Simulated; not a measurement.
Input (PBE0/def2-SVP):

Input:
```yaml
crystal:
  periodic: [false, false, false]
  atoms:
    - {symbol: O, position_ang: [-0.03358599, 1.35244432, -0.19132675]}
    - {symbol: C, position_ang: [-0.02298824, 0.02608309, 0.34390833]}
    - {symbol: H, position_ang: [0.79751410, 1.78006367, 0.04092007]}
    - {symbol: H, position_ang: [0.10297798, 0.08688173, 1.44150946]}
    - {symbol: C, position_ang: [-1.33803449, -0.58604795, 0.05002014]}
    - {symbol: C, position_ang: [1.14695488, -0.79080276, -0.21079365]}
    - {symbol: H, position_ang: [1.07992468, -0.84954531, -1.29760345]}
    - {symbol: H, position_ang: [-2.17250250, 0.04060755, -0.22648968]}
    - {symbol: H, position_ang: [2.09977048, -0.32776419, 0.05824743]}
    - {symbol: H, position_ang: [-1.49388676, -1.64185974, 0.21779862]}
    - {symbol: H, position_ang: [1.13929704, -1.80333248, 0.19742255]}
basis:
  gaussian:
    orbitals: def2-SVP
hamiltonian:
  xc: {name: PBE0}
magnetization: {spin_polarized: true, initial_magnetization: 1}
```

End of the output:

```
integrals: 0.03 GiB planned
1023 factors; their error is unknown
mean field: 0.37 GiB planned
mean field evaluation 1: about -5254.4611 eV, gradient 3.6e1 eV
mean field evaluation 2: about -5253.3105 eV, gradient 4.1e1 eV
mean field evaluation 4: about -5260.3384 eV, gradient 1.6e0 eV
mean field evaluation 8: about -5260.3485 eV, gradient 4.5e-2 eV
mean field evaluation 16: about -5260.3387 eV, gradient 3.5e-5 eV
mean field -5260.33873612 eV, -193.3138829666 hartree, gradient 3.5e-5 eV, S^2 0.754560; 0 other end points of the search recorded, 0 dependent functions left out
reference -5260.33875870 eV, -193.3138837966 hartree; 17, 16 occupied and 74, 75 virtual orbitals, 1023 factors
Total energy: -5260.33875870 eV, -193.3138837966 hartree
```
